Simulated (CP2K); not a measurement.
# BF2 (SMILES F[B]F) at UPBE/TZV2P-MOLOPT-PBE-GTH (core potential)

Aim: the energy change on altering one bond length of BF2 at UPBE/TZV2P-MOLOPT-PBE-GTH (core potential), from 2 runs. 

Program for the calculation: CP2K 2026.2.

2 further runs of the same task are left out: 2 set aside as unsound or not needed.

### Step 1. Starting point

BF2 has 3 atoms, charge 0, and is taken as a doublet. As SMILES, `F[B]F`. Geometry: relaxed at PBE0-D4/def2-TZVP.

Bond lengths: F1–B2 1.306 Å, B2–F3 1.306 Å. Angles: F1–B2–F3 121.1°.

### Step 2. A single-point energy at UPBE/TZV2P-MOLOPT-PBE-GTH (core potential)

qs.inp reads:

```
&GLOBAL
   PROJECT_NAME qs
   RUN_TYPE ENERGY
   PRINT_LEVEL MEDIUM
&END GLOBAL

&FORCE_EVAL
   METHOD Quickstep
   &DFT
      BASIS_SET_FILE_NAME BASIS_MOLOPT_UZH
      POTENTIAL_FILE_NAME POTENTIAL_UZH
      MULTIPLICITY 2
      UKS T
      &QS
         METHOD GPW
         EPS_DEFAULT 1.0E-10
      &END QS
      &MGRID
         CUTOFF 400
         REL_CUTOFF 50
         NGRIDS 4
      &END MGRID
      &POISSON
         PERIODIC NONE
         POISSON_SOLVER MULTIPOLE
      &END POISSON
      &SCF
         SCF_GUESS ATOMIC
         EPS_SCF 1.0E-06
         MAX_SCF 40
         &OT
            MINIMIZER DIIS
            PRECONDITIONER FULL_SINGLE_INVERSE
         &END OT
         &OUTER_SCF
            EPS_SCF 1.0E-06
            MAX_SCF 5
         &END OUTER_SCF
      &END SCF
      &XC
         &XC_FUNCTIONAL PBE
         &END XC_FUNCTIONAL
      &END XC
      &PRINT
         &MOMENTS
            PERIODIC F
            REFERENCE COM
            MAX_MOMENT 1
         &END MOMENTS
         &MO_CUBES
            NLUMO 3
            NHOMO -1
            WRITE_CUBE F
         &END MO_CUBES
         &HIRSHFELD OFF
         &END HIRSHFELD
      &END PRINT
   &END DFT
   &SUBSYS
      &CELL
         ABC 8.3 8.8 7.5
         PERIODIC NONE
      &END CELL
      &COORD
         F      0.513100    -1.044300     0.160000
         B      0.279000     0.240500     0.181300
         F     -0.802900     0.738900    -0.354600
      &END COORD
      &TOPOLOGY
         &CENTER_COORDINATES
         &END CENTER_COORDINATES
      &END TOPOLOGY
      &KIND F
         BASIS_SET TZV2P-MOLOPT-PBE-GTH-q7
         POTENTIAL GTH-PBE-q7
      &END KIND
      &KIND B
         BASIS_SET TZV2P-MOLOPT-PBE-GTH-q3
         POTENTIAL GTH-PBE-q3
      &END KIND
   &END SUBSYS
&END FORCE_EVAL
```

The run is started by

```bash
$ OMP_NUM_THREADS=1 cp2k.psmp -i qs.inp -o qs.out
```

The program printed:

```text
CP2K| version string:                                       CP2K version 2026.2
[...]
 GLOBAL| Method name                                                        CP2K
[...]
 GLOBAL| Run type                                                         ENERGY
[...]
 DFT| Spin unrestricted (spin-polarized) Kohn-Sham calculation               UKS
 DFT| Multiplicity                                                             2
[...]
 DFT| Charge                                                                   0
[...]
 FUNCTIONAL| PBE:
 QS| Method:                                                                 GPW
[...]
 QS| Density cutoff [a.u.]:                                                200.0
[...]
 QS| Relative density cutoff [a.u.]:                                        25.0
[...]
                             - Atoms:                                          3
[...]
                             - Spherical basis functions:                     87
[...]
 Number of electrons:                                                          9
[...]
     1 OT DIIS     0.80E-01    1.0     0.09636063       -49.6228184208 -4.96E+01
[...]
     3 OT DIIS     0.80E-01    1.1     0.00000042       -51.3354914886 -5.05E-10
  *** SCF run converged in     3 steps ***
[...]
  Overlap energy of the core charge distribution:               0.00000274986738
  Self energy of the core charge distribution:               -134.76096118784298
  Core Hamiltonian energy:                                     38.28723702649819
  Hartree energy:                                              55.51144444843045
  Exchange-correlation energy:                                -10.37321452554325
  Total energy:                                               -51.33549148859021
[...]
                     Mulliken Population Analysis
 #  Atom  Element  Kind  Atomic population (alpha,beta) Net charge  Spin moment
       1     F        1         3.640934     3.634195    -0.275130     0.006739
       2     B        2         1.718073     0.731660     0.550267     0.986413
       3     F        1         3.640993     3.634145    -0.275138     0.006848
 # Total charge and spin        9.000000     8.000000     0.000000     1.000000
[...]
  Dipole moment [Debye]
    X=  0.1319172E+00 Y=  0.1261758E+00 Z=  0.8542238E-01  Total=      0.2015427
[...]
 HOMO - LUMO gap [eV] :    7.646884
 ENERGY| Total FORCE_EVAL ( QS ) energy [hartree]            -51.335491488590215
[...]
```

It took 47 s on 1 thread of Arm Neoverse V1, shared host; peak memory 0.61 GiB.

### Step 3. The distorted shape

molecule.xyz reads:

```xyz
3

F      0.583336    -1.429774     0.153609
B      0.279000     0.240500     0.181300
F     -0.802900     0.738900    -0.354600
```

calc.inp reads:

```
&GLOBAL
    PROJECT calc
    RUN_TYPE ENERGY
    PRINT_LEVEL MEDIUM
&END GLOBAL
&FORCE_EVAL
    METHOD Quickstep
    &DFT
        BASIS_SET_FILE_NAME BASIS_MOLOPT_UZH
        POTENTIAL_FILE_NAME POTENTIAL_UZH
        MULTIPLICITY 2
        UNRESTRICTED_KOHN_SHAM T
        &QS
            METHOD GPW
            EPS_DEFAULT 1.0E-10
        &END QS
        &MGRID
            CUTOFF 400
            REL_CUTOFF 50
            NGRIDS 4
        &END MGRID
        ! isolated system
        &POISSON
            PERIODIC NONE
            POISSON_SOLVER MULTIPOLE
        &END POISSON
        &SCF
            SCF_GUESS ATOMIC
            EPS_SCF 1.0E-06
            MAX_SCF 40
            &OT
                MINIMIZER DIIS
                PRECONDITIONER FULL_ALL
            &END OT
            &OUTER_SCF
                EPS_SCF 1.0E-06
                MAX_SCF 5
            &END OUTER_SCF
        &END SCF
        ! functional
        &XC
            &XC_FUNCTIONAL PBE
            &END XC_FUNCTIONAL
        &END XC
        ! extra output
        &PRINT
            &MOMENTS
                PERIODIC F
                REFERENCE COM
                MAX_MOMENT 1
            &END MOMENTS
            &MO_CUBES
                NLUMO 1
                NHOMO -1
                WRITE_CUBE F
            &END MO_CUBES
            &HIRSHFELD OFF
            &END HIRSHFELD
        &END PRINT
    &END DFT
    &SUBSYS
        &CELL
            ABC 8.4 9.2 7.5
            PERIODIC NONE
        &END CELL
        &TOPOLOGY
            COORD_FILE_NAME molecule.xyz
            COORD_FILE_FORMAT XYZ
            &CENTER_COORDINATES
            &END CENTER_COORDINATES
        &END TOPOLOGY
        &KIND F
            BASIS_SET TZV2P-MOLOPT-PBE-GTH-q7
            POTENTIAL GTH-PBE-q7
        &END KIND
        &KIND B
            BASIS_SET TZV2P-MOLOPT-PBE-GTH-q3
            POTENTIAL GTH-PBE-q3
        &END KIND
    &END SUBSYS
&END FORCE_EVAL
```

The run is started by

```bash
$ OMP_NUM_THREADS=1 cp2k.psmp -i calc.inp -o calc.out
```

The program printed:

```text
CP2K| version string:                                       CP2K version 2026.2
[...]
 GLOBAL| Method name                                                        CP2K
[...]
 GLOBAL| Run type                                                         ENERGY
[...]
 DFT| Spin unrestricted (spin-polarized) Kohn-Sham calculation               UKS
 DFT| Multiplicity                                                             2
[...]
 DFT| Charge                                                                   0
[...]
 FUNCTIONAL| PBE:
 QS| Method:                                                                 GPW
[...]
 QS| Density cutoff [a.u.]:                                                200.0
[...]
 QS| Relative density cutoff [a.u.]:                                        25.0
[...]
                             - Atoms:                                          3
[...]
                             - Spherical basis functions:                     87
[...]
 Number of electrons:                                                          9
[...]
     1 OT DIIS     0.15E+00    1.2     0.10751962       -49.5232842384 -4.95E+01
[...]
    32 OT DIIS     0.15E+00    1.3     0.00000088       -51.2862698781 -9.89E-10
  *** SCF run converged in    32 steps ***
[...]
  Overlap energy of the core charge distribution:               0.00000137421921
  Self energy of the core charge distribution:               -134.76096118784298
  Core Hamiltonian energy:                                     37.80030500288814
  Hartree energy:                                              55.91504296538712
  Exchange-correlation energy:                                -10.24065803279477
  Total energy:                                               -51.28626987814329
[...]
                     Mulliken Population Analysis
 #  Atom  Element  Kind  Atomic population (alpha,beta) Net charge  Spin moment
       1     F        1         3.732348     3.645858    -0.378207     0.086490
       2     B        2         1.616564     0.727922     0.655515     0.888642
       3     F        1         3.651088     3.626220    -0.277308     0.024868
 # Total charge and spin        9.000000     8.000000     0.000000     1.000000
[...]
  Dipole moment [Debye]
    X= -0.3727201E+00 Y=  0.1971051E+01 Z=  0.2488979E-01  Total=      2.0061359
[...]
 WARNING : did not converge in ot_eigensolver
 number of iterations          299  exceeded maximum
 current gradient / target gradient   3.1216004813851555E-005  /    1.0000000000000001E-005
[...]
 HOMO - LUMO gap [eV] :    4.788336
 ENERGY| Total FORCE_EVAL ( QS ) energy [hartree]            -51.286269878143287
[...]
```

Run time: 44 s. Hardware: 1 thread of Arm Neoverse V1, shared host; peak memory 0.7 GiB.

### Step 4. Outcome

At UPBE/TZV2P-MOLOPT-PBE-GTH (core potential):

```
                                                         quantity         value
                                        first shape: total energy  -51.33549 Eh
                                       first shape: dipole moment        0.20 D
                  first shape: HOMO energy (highest over α and β)      -5.84 eV
                   first shape: LUMO energy (lowest over α and β)      -2.88 eV
                                                first shape: ⟨S²⟩         0.753
                                    distorted shape: total energy  -51.28627 Eh
                                   distorted shape: dipole moment        2.01 D
              distorted shape: HOMO energy (highest over α and β)      -6.98 eV
               distorted shape: LUMO energy (lowest over α and β)      -4.16 eV
                                            distorted shape: ⟨S²⟩         0.754
energy change with the F1–B2 bond stretched from 1.306 to 1.698 Å      1.339 eV
```

With the F1–B2 bond stretched from 1.306 to 1.698 Å the energy rises by 1.34 eV (31 kcal/mol). The first shape isn't relaxed at this level, so the change isn't measured from a minimum.
